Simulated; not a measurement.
**CH5N: vertical energies of changing the electron count from a Python script**

A script is to give vertical energies of changing the electron count; the system is CH5N. SMILES: CN.

Computed with an electronic-structure code, driven from Python. Level of theory: MP2/def2-TZVPP.

## (1) Starting point

Bond lengths: C1–N2 1.452 Å, C1–H3 1.094 Å, C1–H4 1.093 Å, C1–H5 1.094 Å, N2–H6 1.019 Å, N2–H7 1.019 Å. Angles: C1–N2–H6 109.4°, C1–N2–H7 109.4°, H6–N2–H7 106.1°, N2–C1–H3 110.2°, N2–C1–H4 110.2°, N2–C1–H5 110.6°, H3–C1–H4 108.4°, H3–C1–H5 108.7°, H4–C1–H5 108.7°.

No structure file is read: the coordinates are typed or built in the script.

## (2) Script

Contents of ch5n.py:

```python
"""Vertical ionisation energy of CH5N."""

from dataclasses import dataclass

import dft as az


@dataclass
class Options:
    basis_set: str = "def2-TZVPP"
    level: str = "mp2"


cfg = Options()


def energy(molecule, charge=0, unpaired=0):
    calc = (
        molecule.calculation()
        .basis(gaussian=cfg.basis_set)
        .correlation(cfg.level)
    )
    if charge:
        calc = calc.charge(charge)
    if unpaired:
        calc = calc.spin("collinear", total=unpaired)
    report = calc.run(threads=1).report
    if report["published_state_doubts"]:
        print("  doubts:", report["published_state_doubts"])
    return report["free_energy_ev"]

GEOMETRY = """
C    -0.56450    0.09990   -0.03860
N     0.85030   -0.09080   -0.30340
H    -1.15640   -0.61800   -0.61320
H    -0.87040    1.10880   -0.32870
H    -0.77930   -0.03980    1.02470
H     1.12880   -1.02340   -0.00100
H     1.39160    0.56330    0.26040
"""

system = az.Crystal.molecule()
for line in GEOMETRY.strip().splitlines():
    symbol, *xyz = line.split()
    system = system.atom(symbol, [float(v) for v in xyz])

# total-energy differences at one geometry
parent = energy(system, 0, 0)
cation = energy(system, 1, 1)
print(f"E(N)   = {parent:.5f} eV")
print(f"E(N-1) = {cation:.5f} eV  (1 unpaired)")
print(f"vertical ionisation energy {cation - parent:.3f} eV")
```

## (3) Running it

Run with:

```bash
> python ch5n.py
```

The program printed:

```text
E(N)   = -2603.03455 eV
E(N-1) = -2593.25806 eV  (1 unpaired)
vertical ionisation energy 9.776 eV
```

Run time: 3.7 s. Hardware: 1 thread of Arm Neoverse V1, shared host; peak memory 0.24 GiB.

## (4) The engine's runs

From the records of these 2 runs:

| run | system | unpaired or total moment | energy (eV) | <S²> | iterations in all | CPU time (s) |
| --- | --- | --- | --- | --- | --- | --- |
| 1 | CH5N | not set | -2603.0345 | 0.00 | 12 | 1.4 |
| 2 | CH5N, charge +1 | 1 | -2593.2581 | 0.76 | 12 | 1.8 |

Totals carry meaning only in balanced differences at one level of theory.

## (5) What came out

```
                  quantity     value
vertical ionisation energy  9.776 eV
             runs compared         2
```

In words: The ionisation energy is a difference of two total energies at the neutral geometry. At this unrelaxed geometry removing an electron costs 9.78 eV. The geometry is a force-field or estimated start, not a minimum of this method, and the basis set is short of its limit. All parts are taken at fixed geometry, without zero-point energy. At an unrelaxed start these energies can be a whole eV from those at the minimum, and a small affinity can change sign.
